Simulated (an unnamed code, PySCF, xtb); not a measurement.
Homolysis of single bonds, series acetyl-X. Gas-phase values, no solvent. One relaxed conformer stands for each flexible species; it need not be the lowest. Strings in code marks are SMILES.

Quantity: homolytic bond dissociation enthalpy at 298 K (no spin–orbit term), in eV. Enthalpy corrections at 298 K come from GFN2-xTB frequencies (xtb).

Level 1: SVWN5/6-31G* // PBE-D3(BJ)/def2-TZVP (PySCF)
Level 2: HF/3-21G // PBE-D3(BJ)/def2-TZVP (PySCF)
Level 3: HF/6-31G* // PBE-D3(BJ)/def2-TZVP (PySCF)
Level 4: HF/cc-pVTZ // PBE-D3(BJ)/def2-TZVP (unnamed code)

| species | level 1 | level 2 | level 3 | level 4 |
|---|---|---|---|---|
| C–C bond of `CC(=O)[SeH]` (O–C–Se–H torsion 0°), giving `O=[C][SeH]` (O–C–Se–H torsion 180°) and `[CH3]` | 4.34 | (withheld) | 2.37 | 2.24 |
| C–C bond of `CC(=O)O` (O–C–O–H torsion 0°), giving `O=[C]O` (O–C–O–H torsion 0°) and `[CH3]` | 4.95 | (withheld) | 3.14 | 3.02 |
| C–C bond of `CC(=O)S` (O–C–S–H torsion 0°), giving `O=[C]S` (O–C–S–H torsion 180°) and `[CH3]` | 4.46 | (withheld) | 2.61 | 2.46 |
| C–C bond of `C[C](=O)[GeH3]`, giving `O=[C][GeH3]` and `[CH3]` | 4.17 | (withheld) | 2.21 | 2.09 |
| C–C bond of `CC(N)=O`, giving `N[C]=O` and `[CH3]` | 4.58 | (withheld) | 2.79 | 2.68 |

### Question
Complete the blanks.

### Answer

- C–C bond of `CC(=O)[SeH]` (O–C–Se–H torsion 0°), giving `O=[C][SeH]` (O–C–Se–H torsion 180°) and `[CH3]`, level 2: 2.45
- C–C bond of `CC(=O)O` (O–C–O–H torsion 0°), giving `O=[C]O` (O–C–O–H torsion 0°) and `[CH3]`, level 2: 3.16
- C–C bond of `CC(=O)S` (O–C–S–H torsion 0°), giving `O=[C]S` (O–C–S–H torsion 180°) and `[CH3]`, level 2: 2.75
- C–C bond of `C[C](=O)[GeH3]`, giving `O=[C][GeH3]` and `[CH3]`, level 2: 2.34
- C–C bond of `CC(N)=O`, giving `N[C]=O` and `[CH3]`, level 2: 2.76
